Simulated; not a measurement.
Relaxing Nb3Si2

All numbers below come from DFT PBE, scalar-relativistic, plane waves, PAW. Cutoff 420 eV, Γ-centred k mesh, Gaussian smearing, no spin polarisation in the final step.

Nb3Si2 was placed on the tetradymite structure type (R-3m, No. 166), with Si in place of Bi, Nb in place of Te, at a guessed volume.

```xyz
5
Lattice="1.7134 0.9892 7.9423 -1.7134 0.9892 7.9423 0.0000 -1.9784 7.9423" Properties=species:S:1:pos:R:3 pbc="T T T"
Nb    0.0000    0.0000    0.0000
Nb    0.0000    0.0000    4.9917
Nb    0.0000    0.0000   18.8352
Si    0.0000    0.0000    9.5308
Si    0.0000    0.0000   14.2961
```

Steps on the 6×6×6 mesh (5 atoms). 7 of 7 steps are shown, and the free energy counts from the last. Trial steps that were taken back and renewals of the plane-wave basis can be among the rows.

```
step  ΔF (meV/atom) V (Å³/atom) P (GPa) largest force component (eV/Å)
   1           93.5        16.15    15.73                           1.649
   2           54.9        18.52    -4.87                           0.986
   3            9.4        17.75    -0.65                           0.537
   4            2.4        17.41     1.43                           0.261
   5            0.5        17.54    -0.02                           0.130
   6            0.3        17.55    -0.05                           0.012
   7            0.0        17.55    -0.04                           0.012
```

A final relaxation ran on a 12×12×12 mesh. The relaxed crystal, R-3m (No. 166):

```
Nb Si
1.0
     1.74828    1.00937    8.29472
    -1.74828    1.00937    8.29472
     0.00000   -2.01874    8.29472
Nb Si
3 2
Direct
  0.00000 0.00000 0.00000
  0.20879 0.20879 0.20879
  0.79121 0.79121 0.79121
  0.39657 0.39657 0.39657
  0.60343 0.60343 0.60343
```

```
Volume per atom          : 17.56 Å³
Density                  : 6.33 g/cm³
Energy over the elements : -0.14 eV/atom
Gap on the 12×12×12 mesh : 0 eV (a metal)
```

Energies over the elements count from the elements' standard structures at the same level, with no empirical corrections.

The final run used a 12×12×12 mesh on its 5-atom cell and 0.10 eV smearing. For metals, differences of a few meV/atom aren't resolved.

A structure relaxed within its symmetry needn't be a true minimum.

Cost: 3 runs of about 2 core-minutes in all, on Intel Xeon Platinum 8375C (Ice Lake) (shared hosts).